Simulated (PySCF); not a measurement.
Isomers of C4H9 (doublet state), one GFN2-xTB conformer each. Single-point energies are computed at B3LYP/pcH-1 (PySCF, gas phase, no added dispersion term), electronic only. GFN2-xTB treats the open shell by occupation alone, and not every SCF solution was tested for stability.

Question: Rank them by B3LYP/pcH-1 energy, lowest first (kcal/mol).
A. `[CH2:1][CH:2]([CH3:3])[CH3:4]` (doublet state) with H–C1–C2–C3 98° and -73°
B. `[CH3:1][CH:2][CH2:3][CH3:4]` (doublet state) with C1–C2–C3–C4 166°

Answer: B (0.0), A (3.2).

Neighbours under 5.0 kcal/mol apart (C[CH]CC and [CH2]C(C)C) can change places with a better method, another conformer or zero-point energy. GFN2-xTB itself gives, in the same order: 0.0, 3.8. Both levels put the same isomer lowest.

As an exercise, what shares would exp(−E/RT) give at 500 K from these electronic energies alone (no entropy, no degeneracies)?

RT = 0.994 kcal/mol: C[CH]CC 96.2 %, [CH2]C(C)C 3.8 %.

Of two timed runs behind this (inputs of 13 atoms), the shorter needed 21 s of wall time and the longer 22 s, on one thread of Arm Neoverse V1. The hosts were shared, so the times are rough.
